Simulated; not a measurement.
Input:
A basis named .json is the Basis Set Exchange file of that set.

Input:
```yaml
crystal:
  periodic: [false, false, false]
  atoms:
    - {symbol: O, position_ang: [0.05868076, 0.71529811, -0.05163121]}
    - {symbol: O, position_ang: [0.04226471, -0.60960507, -0.00105923]}
    - {symbol: H, position_ang: [-0.80756382, -0.84554439, 0.42152350]}
basis:
  gaussian:
    orbitals: cc-pVQZ
    fitting: {mean_field: def2-universal-jkfit, correlation: cc-pVQZ-RIFIT.json}
magnetization: {spin_polarized: true, initial_magnetization: 1}
correlation: {method: mp2, electrons: outside_noble_gas}
```

Task: Which total energy does the run end on?

Result: -150.72774 Eh (RI-MP2/cc-pVQZ). The basis has 140 functions.

It need not be the lowest isomer of its formula.
